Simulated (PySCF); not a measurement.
Ionisation of 2-pentyne

Parent: 2-pentyne, `CC#CCC` (C5H8). Numbering: `[CH3:1][C:2]#[C:3][CH2:4][CH3:5]`

Energies: ωB97X-D3(BJ)/ma-def2-TZVP (PySCF, density fitting, integration grid level 2) on PBE0-D3(BJ)/def2-SVP structures. Thermal corrections: PBE0-D3(BJ)/def2-SVP frequencies, unscaled, ideal gas at 298.15 K and 1 bar, quasi-RRHO entropy.

Frontier levels of the parent: HOMO -9.49 eV, LUMO 1.19 eV.

Oxidation to the radical cation:
| Item | Value |
| --- | --- |
| Vertical ionisation energy (electronic) | 9.40 eV |
| Adiabatic ionisation energy (with zero-point energy) | 9.17 eV |
| Adiabatic, electronic part | 9.29 eV |
| Vertical gap at the product's structure | 8.99 eV |
| Inner reorganisation energy (four-point) | 417 meV |
| Relaxation of product / of parent | 115 / 302 meV |
| ⟨S²⟩ of the product | 0.753 |
| Largest spin populations | C2 0.43, C3 0.38 |
| Largest changes of atomic charge | C2 0.29, C3 0.28, H (on C1) 0.08, H (on C4) 0.08 |
| Distances that move most (Å) | C2–C3 1.213 → 1.252; C3–C4 1.460 → 1.420; C1–C2 1.455 → 1.421; C4–H 1.104 → 1.118 |
| Potential in acetonitrile | 6.90 V absolute, 2.36 V against Fc+/Fc computed at 4.54 V (solvation -12 → -228 kJ/mol) |

Solvents are IEF-PCM continua (electrostatics only, gas-phase structures); absolute potentials refer to an electron at rest in vacuum. Fc+/Fc in acetonitrile, 4.54 V, is ωB97X-D3(BJ)/ma-def2-TZVP on PBE0-D3(BJ)/def2-SVP structures with GFN2-xTB thermal terms. Benchmark calculations put it near 5.0 V in acetonitrile and DMSO, so it is about 0.5 V low, and the value against it can read up to that much too high.

Measured values (NIST Chemistry WebBook, evaluated or the median of agreeing entries): adiabatic ionisation energy 9.44 eV (computed 9.17, difference -0.27).

Structures, frequencies and single points took 11 min of wall time on 1 thread of Arm Neoverse V1 (shared host), launched as `OMP_NUM_THREADS=1 python redox_run.py task.json out`.
